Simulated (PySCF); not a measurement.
C4H5 (SMILES C1=CC[CH-]1), charge -1, singlet, at a GFN2-xTB geometry. Base run: PySCF with MP2/def2-SVP.

Here is a job for PySCF.
```python
from pyscf import gto, scf, mp

mol = gto.Mole()
mol.atom = '''
    C    -0.003359   -0.713136    0.730145
    C     0.058079    0.679917    0.791595
    C    -0.058679   -0.807129   -0.661348
    C     0.003381    0.717752   -0.734871
    H    -0.006971   -1.479675    1.514966
    H    -0.487048    1.361164    1.458534
    H     0.486429   -1.492445   -1.324122
    H     0.893770    1.137841   -1.231763
    H    -0.882716    1.208692   -1.170736
'''
mol.basis = 'def2-svp'
mol.charge = -1
mol.spin = 0
mol.verbose = 5
mol.build()

mf = scf.RHF(mol)
mf.kernel()

pt = mp.MP2(mf)
pt.kernel()
print('E(MP2) = %.10f' % pt.e_tot)
mf.analyze()
```

Each row names what was changed in the base input (with any setting that the change needs).

```json
[
 {"change": "base", "ΔE vs base (kcal/mol)": "0.000", "SCF-reference <S^2>": "0.000", "SCF cycles": "10"},
 {"change": "charge = -1; multiplicity = 3", "ΔE vs base (kcal/mol)": "67.6", "SCF-reference <S^2>": "2.026", "SCF cycles": "12"},
 {"change": "charge = 0; multiplicity = 4", "ΔE vs base (kcal/mol)": "112.7", "SCF-reference <S^2>": "3.775", "SCF cycles": "13"},
 {"change": "charge = 0; multiplicity = 2", "ΔE vs base (kcal/mol)": "4.93", "SCF-reference <S^2>": "1.033", "SCF cycles": "14"},
 {"change": "reference = unrestricted", "ΔE vs base (kcal/mol)": "0.000", "SCF-reference <S^2>": "0.000", "SCF cycles": "14"},
 {"change": "charge = -1; multiplicity = 5", "ΔE vs base (kcal/mol)": "217.7", "SCF-reference <S^2>": "6.029", "SCF cycles": "14"},
 {"change": "charge = 1; multiplicity = 1", "ΔE vs base (kcal/mol)": "?", "SCF-reference <S^2>": "0.000", "SCF cycles": "10"},
 {"change": "charge = -2; multiplicity = 2", "ΔE vs base (kcal/mol)": "227.8", "SCF-reference <S^2>": "0.767", "SCF cycles": "16"}
]
```

Q: What belongs in the gaps?

A: 
- charge = 1; multiplicity = 1, ΔE vs base (kcal/mol): 189.0

Open shells are given as the SCF converged; they aren't shown to be the lowest states, and a large step between rows can be another state.

All states are at the same geometry, so the differences are vertical. Another spin state of an ion may lie lower. Anions depend strongly on diffuse functions, and one that lies above the neutral species isn't bound at this level. A row whose <S^2> is well above S(S+1) is a mixture of spin states.
